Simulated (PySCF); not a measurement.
# NOF (nitrosyl fluoride) at CAM-B3LYP/def2-TZVPP

What is the vertical ionisation energy of NOF (nitrosyl fluoride) at CAM-B3LYP/def2-TZVPP? Input form: a Python script.

Program for the calculation: PySCF 2.14.0.

5 further runs of the same task are left out: 5 set aside as unsound or not needed. Runs told in other sessions of the task aren't counted.

### Step 1. Starting point

NOF has 3 atoms, charge 0, and is taken as a singlet. SMILES: `O=NF`. Geometry: relaxed at GFN2-xTB.

Bond lengths: O1–N2 1.139 Å, N2–F3 1.492 Å. Angles: O1–N2–F3 111.3°.

### Step 2. A single-point energy at CAM-B3LYP/def2-TZVPP

geometry.xyz reads:

```xyz
3
FNO
O      0.881240     0.243070     0.511850
N      0.147270    -0.481640     0.029090
F     -1.028520     0.238580    -0.540950
```

run.py reads:

```python
from pyscf import gto, dft

mol = gto.M(
    atom='geometry.xyz',
    max_memory=1860,
    verbose=3,
    basis='def2-tzvpp',
)

ks = dft.RKS(mol, xc='cam-b3lyp')
ks.conv_tol = 1e-10
ks.grids.level = 5
ks.kernel()
if not ks.converged:
    ks = ks.newton().run(ks.mo_coeff, ks.mo_occ)

e_tot = ks.e_tot
print('E(%s) = %.9f' % ('CAM-B3LYP', e_tot))
```

Command:

```
$ OMP_NUM_THREADS=1 python run.py
```

The log of the run:

```text
converged SCF energy = -229.746702364504
E(CAM-B3LYP) = -229.746702365
```

Wall time 12 s (1 thread of Arm Neoverse V2, shared host); peak memory 0.45 GiB.

### Step 3. The doublet cation at the same level

calc.py reads:

```python
from pyscf import gto, dft

mol = gto.Mole()
mol.atom = '''
O      1.665302     0.459336     0.967256
N      0.278300    -0.910168     0.054972
F     -1.943621     0.450851    -1.022247
'''
mol.verbose = 3
mol.charge = 1
mol.basis = 'def2-tzvpp'
mol.spin = 1
mol.unit = 'bohr'
mol.max_memory = 1860
mol.build()

ks = dft.UKS(mol, xc='cam-b3lyp')
ks.grids.level = 5
ks.conv_tol = 1e-10
ks.kernel()
if not ks.converged:
    ks = ks.newton().run(ks.mo_coeff, ks.mo_occ)

energy = ks.e_tot
print('E = %.10f Eh' % energy)
```

Command:

```
$ OMP_NUM_THREADS=1 python calc.py
```

The log of the run:

```text
converged SCF energy = -229.262813448512  <S^2> = 0.77210291  2S+1 = 2.0219821
E = -229.2628134485 Eh
```

It took 29 s on 1 thread of Arm Neoverse V2, shared host; peak memory 0.46 GiB.

### Step 4. What came out

At CAM-B3LYP/def2-TZVPP:

| quantity | value |
| --- | --- |
| singlet NOF: total energy | -229.74670 Eh |
| singlet NOF: dipole moment | 1.43 D |
| singlet NOF: HOMO energy | -11.35 eV |
| singlet NOF: LUMO energy | -2.16 eV |
| singlet NOF: HOMO–LUMO gap | 9.20 eV |
| doublet cation: total energy | -229.26281 Eh |
| doublet cation: HOMO energy (highest over α and β) | -22.74 eV |
| doublet cation: LUMO energy (lowest over α and β) | -15.01 eV |
| doublet cation: ⟨S²⟩ | 0.772 |
| vertical ionisation energy (to the doublet cation) | 13.167 eV |

What this shows: Removing an electron at fixed nuclei costs 13.17 eV (1270 kJ/mol). −ε(HOMO) before ionisation, 11.35 eV, is 1.81 eV below this ionisation energy.
